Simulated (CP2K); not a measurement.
**SiCl2 (SMILES Cl[Si]Cl) at PBE0/TZV2P-MOLOPT-PBE0-GTH (core potential)**

Aim: the vertical singlet–triplet gap of SiCl2 at PBE0/TZV2P-MOLOPT-PBE0-GTH (core potential), from 2 runs. 

Program for the calculation: CP2K 2026.2.

3 further runs of the same task are left out: 1 that didn't finish, 2 set aside as unsound or not needed. Runs told in other sessions of the task aren't counted.

### Step 1. The system as given

SiCl2: 3 atoms, total charge 0, spin state singlet. SMILES: `Cl[Si]Cl`. Geometry: relaxed at PBE0-D4/def2-TZVP.

Bond lengths: Cl1–Si2 2.077 Å, Si2–Cl3 2.077 Å. Angles: Cl1–Si2–Cl3 101.3°.

### Step 2. The energy at PBE0/TZV2P-MOLOPT-PBE0-GTH (core potential)

The input, qs.inp:

```
&GLOBAL
  PROJECT_NAME qs
  RUN_TYPE ENERGY
  PRINT_LEVEL MEDIUM
&END GLOBAL

&FORCE_EVAL
  METHOD QS
  &DFT
    BASIS_SET_FILE_NAME BASIS_MOLOPT_UZH
    BASIS_SET_FILE_NAME BASIS_ADMM_UZH
    POTENTIAL_FILE_NAME POTENTIAL_UZH
    &QS
      METHOD GPW
      EPS_DEFAULT 1.0E-10
    &END QS
    ! plane-wave cutoff in Ry
    &MGRID
      CUTOFF 400
      REL_CUTOFF 50
      NGRIDS 4
    &END MGRID
    &POISSON
      PERIODIC NONE
      POISSON_SOLVER MULTIPOLE
    &END POISSON
    ! SCF settings
    &SCF
      SCF_GUESS ATOMIC
      EPS_SCF 1.0E-06
      MAX_SCF 100
      ADDED_MOS 3
      &DIAGONALIZATION
        ALGORITHM STANDARD
      &END DIAGONALIZATION
      &MIXING
        METHOD DIRECT_P_MIXING
        ALPHA 0.4
      &END MIXING
    &END SCF
    &XC
      &XC_FUNCTIONAL
        &PBE
          SCALE_X 0.75
          SCALE_C 1.0
        &END PBE
      &END XC_FUNCTIONAL
      ! exact exchange
      &HF
        FRACTION 0.25
        &SCREENING
          EPS_SCHWARZ 1.0E-09
        &END SCREENING
        &MEMORY
          MAX_MEMORY 1050
        &END MEMORY
      &END HF
    &END XC
    &AUXILIARY_DENSITY_MATRIX_METHOD
      ADMM_TYPE ADMMS
      EXCH_CORRECTION_FUNC PBEX
    &END AUXILIARY_DENSITY_MATRIX_METHOD
    ! extra output
    &PRINT
      &MOMENTS
        PERIODIC F
        REFERENCE COM
        MAX_MOMENT 1
      &END MOMENTS
      &MO ON
        ENERGIES T
        OCCUPATION_NUMBERS T
        NDIGITS 6
        &EACH
          QS_SCF 0
        &END EACH
        ADD_LAST NUMERIC
      &END MO
      &HIRSHFELD OFF
      &END HIRSHFELD
    &END PRINT
  &END DFT
  &SUBSYS
    ! box in angstrom
    &CELL
      ABC 8.2 10.2 7.8
      PERIODIC NONE
    &END CELL
    &COORD
      Cl     4.540700     6.698600     4.280000
      Si     3.476800     5.084400     3.520000
      Cl     4.723200     3.501400     4.026000
    &END COORD
    &KIND Cl
      BASIS_SET ORB TZV2P-MOLOPT-PBE0-GTH-q7
      BASIS_SET AUX_FIT admm-tzp-q7
      POTENTIAL GTH-PBE0-q7
    &END KIND
    &KIND Si
      BASIS_SET ORB TZV2P-MOLOPT-PBE0-GTH-q4
      BASIS_SET AUX_FIT admm-tzp-q4
      POTENTIAL GTH-PBE0-q4
    &END KIND
  &END SUBSYS
&END FORCE_EVAL
```

Command:

```
$ OMP_NUM_THREADS=1 cp2k.psmp -i qs.inp > qs.out 2>&1
```

The log of the run:

```text
CP2K| version string:                                       CP2K version 2026.2
[...]
 GLOBAL| Method name                                                        CP2K
[...]
 GLOBAL| Run type                                                         ENERGY
[...]
 DFT| Spin restricted Kohn-Sham (RKS) calculation                            RKS
 DFT| Multiplicity                                                             1
[...]
 DFT| Charge                                                                   0
[...]
 FUNCTIONAL| PBE:
 QS| Method:                                                                 GPW
[...]
 QS| Density cutoff [a.u.]:                                                200.0
[...]
 QS| Relative density cutoff [a.u.]:                                        25.0
[...]
                             - Atoms:                                          3
[...]
                             - Spherical basis functions:                     87
[...]
 Number of electrons:                                                         18
[...]
     1 P_Mix/Diag. 0.40E+00    2.9     1.15851635       -32.6161142499 -3.26E+01
[...]
    15 DIIS/Diag.  0.62E-06    2.4     0.00000081       -33.9665405779 -1.41E-11
  *** SCF run converged in    15 steps ***
[...]
  Overlap energy of the core charge distribution:               0.00000000151107
  Self energy of the core charge distribution:                -77.05983205563022
  Core Hamiltonian energy:                                     17.49959900144145
  Hartree energy:                                              32.55897251151369
  Exchange-correlation energy:                                 -5.37743091928039
  Hartree-Fock Exchange energy:                                -1.58784911744989
  Total energy:                                               -33.96654057789429
[...]
                     Mulliken Population Analysis
 #  Atom  Element  Kind  Atomic population                           Net charge
       1     Cl       1          7.255012                             -0.255012
       2     Si       2          3.490160                              0.509840
       3     Cl       1          7.254828                             -0.254828
 # Total charge                             18.000000                 -0.000000
[...]
  Dipole moment [Debye]
    X= -0.7710853E+00 Y= -0.1082982E-01 Z= -0.4271639E+00  Total=      0.8815662
 ENERGY| Total FORCE_EVAL ( QS ) energy [hartree]            -33.966540577894285
[...]
```

It took 38 s on 1 thread of Intel Xeon Platinum 8259CL at 2.50GHz (Skylake/Cascade Lake), shared host; peak memory 0.69 GiB.

### Step 3. The triplet, same level

The input, calc.inp:

```
&GLOBAL
  PROJECT_NAME calc
  RUN_TYPE ENERGY
  PRINT_LEVEL MEDIUM
&END GLOBAL

&FORCE_EVAL
  METHOD QS
  &DFT
    BASIS_SET_FILE_NAME BASIS_MOLOPT_UZH
    BASIS_SET_FILE_NAME BASIS_ADMM_UZH
    POTENTIAL_FILE_NAME POTENTIAL_UZH
    MULTIPLICITY 3
    UKS T
    ! Quickstep
    &QS
      METHOD GPW
      EPS_DEFAULT 1.0E-10
    &END QS
    ! real-space grids
    &MGRID
      CUTOFF 400
      REL_CUTOFF 50
      NGRIDS 4
    &END MGRID
    ! no periodic images
    &POISSON
      PERIODIC NONE
      POISSON_SOLVER MULTIPOLE
    &END POISSON
    ! self-consistent field
    &SCF
      SCF_GUESS ATOMIC
      EPS_SCF 1.0E-06
      MAX_SCF 50
      &OT
        MINIMIZER CG
        PRECONDITIONER FULL_ALL
      &END OT
      &OUTER_SCF
        EPS_SCF 1.0E-06
        MAX_SCF 8
      &END OUTER_SCF
    &END SCF
    ! functional
    &XC
      &XC_FUNCTIONAL
        &PBE
          SCALE_X 0.75
          SCALE_C 1.0
        &END PBE
      &END XC_FUNCTIONAL
      ! exact exchange
      &HF
        FRACTION 0.25
        &SCREENING
          EPS_SCHWARZ 1.0E-09
        &END SCREENING
        &MEMORY
          MAX_MEMORY 1050
        &END MEMORY
      &END HF
    &END XC
    &AUXILIARY_DENSITY_MATRIX_METHOD
      ADMM_TYPE ADMMS
      EXCH_CORRECTION_FUNC PBEX
    &END AUXILIARY_DENSITY_MATRIX_METHOD
    ! extra output
    &PRINT
      &MOMENTS
        PERIODIC F
        REFERENCE COM
        MAX_MOMENT 1
      &END MOMENTS
      &MO_CUBES
        NLUMO 5
        NHOMO -1
        WRITE_CUBE F
      &END MO_CUBES
      &HIRSHFELD OFF
      &END HIRSHFELD
    &END PRINT
  &END DFT
  &SUBSYS
    ! box in angstrom
    &CELL
      ABC 8.2 10.2 7.8
      PERIODIC NONE
    &END CELL
    &COORD
      Cl     0.293800     1.603800     0.338000
      Si    -0.770100    -0.010400    -0.422000
      Cl     0.476300    -1.593400     0.084000
    &END COORD
    &TOPOLOGY
      &CENTER_COORDINATES
      &END CENTER_COORDINATES
    &END TOPOLOGY
    &KIND Cl
      BASIS_SET ORB TZV2P-MOLOPT-PBE0-GTH-q7
      BASIS_SET AUX_FIT admm-tzp-q7
      POTENTIAL GTH-PBE0-q7
    &END KIND
    &KIND Si
      BASIS_SET ORB TZV2P-MOLOPT-PBE0-GTH-q4
      BASIS_SET AUX_FIT admm-tzp-q4
      POTENTIAL GTH-PBE0-q4
    &END KIND
  &END SUBSYS
&END FORCE_EVAL
```

Command:

```
$ OMP_NUM_THREADS=1 cp2k.psmp calc.inp > calc.out
```

The log of the run:

```text
CP2K| version string:                                       CP2K version 2026.2
[...]
 GLOBAL| Method name                                                        CP2K
[...]
 GLOBAL| Run type                                                         ENERGY
[...]
 DFT| Spin unrestricted (spin-polarized) Kohn-Sham calculation               UKS
 DFT| Multiplicity                                                             3
[...]
 DFT| Charge                                                                   0
[...]
 FUNCTIONAL| PBE:
 QS| Method:                                                                 GPW
[...]
 QS| Density cutoff [a.u.]:                                                200.0
[...]
 QS| Relative density cutoff [a.u.]:                                        25.0
[...]
                             - Atoms:                                          3
[...]
                             - Spherical basis functions:                     87
[...]
 Number of electrons:                                                         10
[...]
     1 OT CG       0.15E+00    7.0     0.07595416       -32.6928560069 -3.27E+01
[...]
    32 OT CG       0.24E+00    6.5     0.00000069       -33.8845218135 -2.55E-10
  *** SCF run converged in    32 steps ***
[...]
  Overlap energy of the core charge distribution:               0.00000000151107
  Self energy of the core charge distribution:                -77.05983205563022
  Core Hamiltonian energy:                                     17.53612553797717
  Hartree energy:                                              32.63038913668201
  Exchange-correlation energy:                                 -5.39132810090477
  Hartree-Fock Exchange energy:                                -1.59987633315439
  Total energy:                                               -33.88452181351914
[...]
                     Mulliken Population Analysis
 #  Atom  Element  Kind  Atomic population (alpha,beta) Net charge  Spin moment
       1     Cl       1         3.706002     3.529938    -0.235941     0.176064
       2     Si       2         2.587881     0.939928     0.472191     1.647953
       3     Cl       1         3.706117     3.530134    -0.236251     0.175983
 # Total charge and spin       10.000000     8.000000    -0.000000     2.000000
[...]
  Dipole moment [Debye]
    X= -0.1177808E+01 Y= -0.1400057E-01 Z= -0.6462128E+00  Total=      1.3435098
[...]
 WARNING : did not converge in ot_eigensolver
 number of iterations          299  exceeded maximum
 current gradient / target gradient   3.3837782335197959E-004  /    1.0000000000000001E-005
[...]
 HOMO - LUMO gap [eV] :    4.376721
 ENERGY| Total FORCE_EVAL ( QS ) energy [hartree]            -33.884521813519143
[...]
```

Run time: 6.1 min. Hardware: 1 thread of Intel Xeon Platinum 8259CL at 2.50GHz (Skylake/Cascade Lake), shared host; peak memory 0.89 GiB.

### Step 4. Results

Level: PBE0/TZV2P-MOLOPT-PBE0-GTH (core potential).

```
                                        quantity         value
                           singlet: total energy  -33.96654 Eh
                          singlet: dipole moment        0.88 D
                            singlet: HOMO energy      -7.66 eV
                            singlet: LUMO energy      -2.75 eV
                          singlet: HOMO–LUMO gap       4.91 eV
                           triplet: total energy  -33.88452 Eh
                          triplet: dipole moment        1.34 D
     triplet: HOMO energy (highest over α and β)      -5.41 eV
      triplet: LUMO energy (lowest over α and β)      -4.74 eV
                                   triplet: ⟨S²⟩         2.004
vertical energy of the triplet above the singlet      2.232 eV
```

In words: At this shape the triplet lies 2.23 eV (51 kcal/mol) above the singlet.
